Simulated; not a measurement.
in.yaml

```yaml
crystal:
  periodic: [false, false, false]
  atoms:
    - {symbol: Ga, position_ang: [0.000000, 0.000733, 0.275726]}
    - {symbol: Be, position_ang: [0.000000, -0.198099, -2.009539]}
    - {symbol: H, position_ang: [0.000000, 1.720510, -1.105337]}
basis:
  gaussian: {orbitals: cc-pVDZ}
magnetization: {spin_polarized: false}
correlation: {method: bccd, electrons: all, diis_vectors: 2}
```

```sh
$ dft run in.yaml --threads 1 --pin off --events-out ev --progress --plain --max-ram 2393MiB
```

The program prints:

```
496 factors; integrals over basis functions are off by at most 1.2e-3 eV
mean field evaluation 1: about -52743.5657 eV, gradient 8.2e0 eV
mean field evaluation 2: about -52743.5863 eV, gradient 8.2e0 eV
mean field evaluation 4: about -52744.1756 eV, gradient 9.5e-1 eV
mean field evaluation 8: about -52744.1930 eV, gradient 4.3e-2 eV
mean field evaluation 16: about -52744.1416 eV, gradient 9.2e-1 eV
mean field -52744.19308899 eV, -1938.3133447223 hartree, gradient 9.1e-6 eV, S^2 0.000000; 0 other end points of the search recorded, 0 dependent functions left out; unrestricted orbitals would lower it
reference -52744.19308899 eV, -1938.3133447223 hartree; 18, 18 occupied and 28, 28 virtual orbitals, 496 factors
second order -3.30258802 eV of doubles, -0.00000000 eV of singles
cycle   1  -3.81389087 eV  change   -5.1e-1 eV  update   9.9e-2
cycle   2  -4.13490738 eV  change   -3.2e-1 eV  update   4.6e-2
cycle   3  -4.17897374 eV  change   -4.4e-2 eV  update   2.1e-2
cycle   4  -4.18759212 eV  change   -8.6e-3 eV  update   8.5e-3
cycle   5  -4.18828792 eV  change   -7.0e-4 eV  update   4.4e-3
cycle   6  -4.18538826 eV  change    2.9e-3 eV  update   2.1e-3
cycle   7  -4.18399748 eV  change    1.4e-3 eV  update   1.1e-3
cycle   8  -4.18305676 eV  change    9.4e-4 eV  update   5.7e-4
cycle   9  -4.18261125 eV  change    4.5e-4 eV  update   3.1e-4
cycle  10  -4.18243636 eV  change    1.7e-4 eV  update   1.7e-4
cycle  11  -4.18230602 eV  change    1.3e-4 eV  update   1.0e-4
cycle  12  -4.18228908 eV  change    1.7e-5 eV  update   6.1e-5
cycle  13  -4.18227040 eV  change    1.9e-5 eV  update   3.7e-5
Total energy: -52748.37535939 eV, -1938.4670403246 hartree
```

Ran on 1 thread of Arm Neoverse V2, shared host: 1.3 s wall, 0.11 GiB peak host memory.
